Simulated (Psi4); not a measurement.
# r2SCAN/6-31G(d) (spherical functions) run of C4H8O2 (1,3-dioxane)

Aim: the vertical ionisation energy of C4H8O2 (1,3-dioxane) at r2SCAN/6-31G* (spherical functions), from 2 runs. 

The results are computed with Psi4 1.11.

2 further runs of the same task are left out: 1 that didn't finish, 1 set aside as unsound or not needed.

### Step 1. The molecule

C4H8O2: 14 atoms, total charge 0, spin state singlet. As SMILES, `C1COCOC1`. The shape is that of a PBE0-D4/def2-TZVP optimisation. This is one conformer, not always the lowest.

Bond lengths: C1–C2 1.518 Å, C2–O3 1.414 Å, O3–C4 1.394 Å, C4–O5 1.394 Å, C1–C6 1.518 Å, O5–C6 1.414 Å, C1–H7 1.093 Å, C1–H8 1.094 Å, C2–H9 1.091 Å, C2–H10 1.102 Å, C4–H11 1.107 Å, C4–H12 1.089 Å, C6–H13 1.091 Å, C6–H14 1.102 Å. Some angles: C1–C2–O3 110.4°, C2–C1–C6 108.6°, C2–O3–C4 110.8°, O3–C4–O5 113.0°, C4–O5–C6 110.8°, C1–C6–O5 110.4°, C1–C2–H9 112.1°, C1–C2–H10 110.0°, O3–C2–H9 106.8°, O3–C2–H10 109.4°.

### Step 2. Energy and gradient at r2SCAN/6-31G(d) (spherical functions)

Contents of calc.inp:

```
memory 2200 MB

molecule molecule1 {
  0 1
  C
  C 1 r2
  O 2 r3 1 a3
  C 3 r4 2 a4 1 d4
  O 4 r5 3 a5 2 d5
  C 5 r6 4 a6 3 d6
  H 1 r7 2 a7 3 d7
  H 1 r8 7 a8 6 d8
  H 2 r9 3 a9 4 d9
  H 2 r10 9 a10 3 d10
  H 4 r11 3 a11 2 d11
  H 4 r12 11 a12 5 d12
  H 6 r13 5 a13 4 d13
  H 6 r14 13 a14 5 d14

  r2 = 1.517807
  r3 = 1.413996
  a3 = 110.36877
  r4 = 1.394147
  a4 = 110.80156
  d4 = -56.64974
  r5 = 1.394155
  a5 = 113.04005
  d5 = 61.42221
  r6 = 1.413989
  a6 = 110.80164
  d6 = -61.42207
  r7 = 1.093319
  a7 = 109.44226
  d7 = -66.8595
  r8 = 1.094016
  a8 = 108.23483
  d8 = -120.52776
  r9 = 1.090803
  a9 = 106.75007
  d9 = -178.68975
  r10 = 1.10222
  a10 = 108.10518
  d10 = 117.63845
  r11 = 1.106653
  a11 = 109.3766
  d11 = -60.70052
  r12 = 1.089337
  a12 = 110.41384
  d12 = -117.8518
  r13 = 1.090809
  a13 = 106.74979
  d13 = 178.68918
  r14 = 1.102225
  a14 = 108.10498
  d14 = -117.63814
  units angstrom
  symmetry c1
}

set basis 6-31G*
set reference rks
set puream true
set e_convergence 1e-09
set d_convergence 1e-08
set scf_type pk
set dft_radial_points 99
set dft_spherical_points 590

e_tot = gradient("r2scan")
```

Launch:

```console
psi4 -n 1 calc.inp calc.out
```

calc.out:

```text
[...]
  Running in c1 symmetry.
[...]
  Nuclear repulsion =  266.505468000602320
[...]
  Multiplicity = 1
[...]
  Nalpha       = 24
  Nbeta        = 24
[...]
    Number of basis functions: 100
[...]
   @RKS iter   1:  -307.18138803877218   -8.43720e-02   7.71032e-03 ADIIS/DIIS
[...]
   @RKS iter  12:  -307.48475559291182   -6.25278e-13   2.39868e-09 DIIS
[...]
  @RKS Final Energy:  -307.48475559291182
   => Energetics <=
    Nuclear Repulsion Energy =            266.5054680006023204
    One-Electron Energy =                -946.3414979689114261
    Two-Electron Energy =                 414.1524507446069379
    DFT Exchange-Correlation Energy =     -41.8011763692096849
    Empirical Dispersion Energy =           0.0000000000000000
    VV10 Nonlocal Energy =                  0.0000000000000000
    Total Energy =                       -307.4847555929118244
[...]
 Multipole Moments:
 ------------------------------------------------------------------------------------
     Multipole            Electronic (a.u.)      Nuclear  (a.u.)        Total (a.u.)
 ------------------------------------------------------------------------------------
 L = 1.  Multiply by 2.5417464519 to convert [e a0] to [Debye]
 Dipole X            :          0.6587371           -0.8774721           -0.2187350
 Dipole Y            :         -3.2611422            3.9567917            0.6956494
 Dipole Z            :          1.0472393           -1.2259919           -0.1787526
 Magnitude           :                                                    0.7508166
[...]
  -Total Gradient:
     Atom            X                  Y                   Z
    ------   -----------------  -----------------  -----------------
       1       -0.001954632730    -0.002236716888     0.002090667512
       2        0.000732356247    -0.003860923642    -0.000681511657
       3       -0.008276399582     0.003761268293    -0.007198268289
       4        0.004060768630     0.000219218183    -0.002407188184
       5       -0.000543477122     0.009682222899     0.006358969918
       6        0.002201638907    -0.002741535532     0.001894478385
       7       -0.002462718121     0.001650164168     0.000684374912
       8        0.000112276202    -0.003219653666     0.001341260107
       9       -0.002376150413    -0.000810577303    -0.001399576893
      10        0.003053621683    -0.001787927518    -0.000802061554
      11        0.003186544377    -0.001585079140    -0.001127413079
      12       -0.000633286939     0.002030482931    -0.000524499703
[...]
```

Run time: 66 s. Hardware: 1 thread of Intel Xeon 6975P-C (Granite Rapids), shared host; peak memory 1.3 GiB.

### Step 3. The doublet cation, same level

Contents of input.in:

```
memory 2.2 GB

molecule molecule1 {
  1 2
  C
  C 1 R2
  O 2 R3 1 A3
  C 3 R4 2 A4 1 D4
  O 4 R5 3 A5 2 D5
  C 5 R6 4 A6 3 D6
  H 1 R7 2 A7 3 D7
  H 1 R8 7 A8 6 D8
  H 2 R9 3 A9 4 D9
  H 2 R10 9 A10 3 D10
  H 4 R11 3 A11 2 D11
  H 4 R12 11 A12 5 D12
  H 6 R13 5 A13 4 D13
  H 6 R14 13 A14 5 D14

  R2 = 1.517807
  R3 = 1.413996
  A3 = 110.36877
  R4 = 1.394147
  A4 = 110.80156
  D4 = -56.64974
  R5 = 1.394155
  A5 = 113.04005
  D5 = 61.42221
  R6 = 1.413989
  A6 = 110.80164
  D6 = -61.42207
  R7 = 1.093319
  A7 = 109.44226
  D7 = -66.8595
  R8 = 1.094016
  A8 = 108.23483
  D8 = -120.52776
  R9 = 1.090803
  A9 = 106.75007
  D9 = -178.68975
  R10 = 1.10222
  A10 = 108.10518
  D10 = 117.63845
  R11 = 1.106653
  A11 = 109.3766
  D11 = -60.70052
  R12 = 1.089337
  A12 = 110.41384
  D12 = -117.8518
  R13 = 1.090809
  A13 = 106.74979
  D13 = 178.68918
  R14 = 1.102225
  A14 = 108.10498
  D14 = -117.63814
  symmetry c1
}

set globals {
  reference            uks
  puream               true
  e_convergence        1e-09
  d_convergence        1e-08
  scf_type             pk
  dft_radial_points    99
  dft_spherical_points 590
  maxiter              100
}

energy_value, wavefunction = gradient("r2scan/6-31G*", return_wfn=True)
oeprop(wavefunction, "MULLIKEN_CHARGES", "WIBERG_LOWDIN_INDICES", "QUADRUPOLE", title="R2SCAN")
```

Launch:

```console
psi4 -n 1 input.in input.out
```

input.out:

```text
[...]
  Running in c1 symmetry.
[...]
  Nuclear repulsion =  266.505468000602320
[...]
  Multiplicity = 2
[...]
  Nalpha       = 24
  Nbeta        = 23
[...]
    Number of basis functions: 100
[...]
   @UKS iter   1:  -306.95211559138011    1.44900e-01   5.95195e-03 ADIIS/DIIS
[...]
   @UKS iter  21:  -307.14038248112286   -1.98952e-12   5.37188e-09 DIIS
[...]
   @S^2 Observed:                7.552171434E-01
[...]
  @UKS Final Energy:  -307.14038248112286
   => Energetics <=
    Nuclear Repulsion Energy =            266.5054680006023204
    One-Electron Energy =                -934.4180448367980034
    Two-Electron Energy =                 402.1848712468698750
    DFT Exchange-Correlation Energy =     -41.4126768917970196
    Empirical Dispersion Energy =           0.0000000000000000
    VV10 Nonlocal Energy =                  0.0000000000000000
    Total Energy =                       -307.1403824811228560
[...]
  -Total Gradient:
     Atom            X                  Y                   Z
    ------   -----------------  -----------------  -----------------
       1       -0.020940834349    -0.006906602640     0.014955641094
       2        0.007206763155    -0.008862453921    -0.024934792621
       3       -0.021995306519    -0.006985539530     0.024495257973
       4        0.052248330506     0.023903954938    -0.040226246711
       5       -0.028696254448    -0.012107744480     0.012744698457
       6        0.025791503156     0.005352248934     0.007652977197
       7       -0.002695176204     0.000218945136     0.001441802042
       8        0.000507303028    -0.001194034456     0.000232190394
       9       -0.006539941829     0.001627646536     0.003310806136
      10        0.005158744003     0.003452731929     0.001550429760
      11       -0.002426862559    -0.000082056795     0.001418394611
      12       -0.001457986701     0.000298261087     0.000701751326
[...]
 Multipole Moments:
 ------------------------------------------------------------------------------------
     Multipole            Electronic (a.u.)      Nuclear  (a.u.)        Total (a.u.)
 ------------------------------------------------------------------------------------
 L = 1.  Multiply by 2.5417464519 to convert [e a0] to [Debye]
 Dipole X            :          0.5437928           -0.8774721           -0.3336793
 Dipole Y            :         -3.0839852            3.9567917            0.8728065
 Dipole Z            :          1.0354630           -1.2259919           -0.1905288
 Magnitude           :                                                    0.9536427
 L = 2.  Multiply by 1.3450342976 to convert [e a0^2] to [Debye ang]
 Quadrupole XX       :       -100.3037078           78.0878660          -22.2158418
 Quadrupole XY       :        -58.9359146           61.2531333            2.3172188
[...]
```

Wall time 2.3 min (1 thread of Intel Xeon 6975P-C (Granite Rapids), shared host); peak memory 1.3 GiB.

### Step 4. Results

Level: r2SCAN/6-31G* (spherical functions).

```
                                          quantity          value
                      singlet C4H8O2: total energy  -307.48476 Eh
                     singlet C4H8O2: dipole moment         1.91 D
                       singlet C4H8O2: HOMO energy       -6.10 eV
                       singlet C4H8O2: LUMO energy        2.34 eV
                     singlet C4H8O2: HOMO–LUMO gap        8.44 eV
          singlet C4H8O2: largest force on an atom     0.596 eV/Å
                      doublet cation: total energy  -307.14038 Eh
doublet cation: HOMO energy (highest over α and β)      -12.88 eV
 doublet cation: LUMO energy (lowest over α and β)      -12.59 eV
                              doublet cation: ⟨S²⟩          0.755
          doublet cation: largest force on an atom     3.607 eV/Å
vertical ionisation energy (to the doublet cation)       9.371 eV
```

What this shows: Removing an electron at fixed nuclei costs 9.37 eV (904 kJ/mol). The largest force (singlet C4H8O2) is 0.60 eV/Å: the shape isn't a stationary point for this species at this level. −ε(HOMO) before ionisation, 6.10 eV, is 3.27 eV below this ionisation energy.
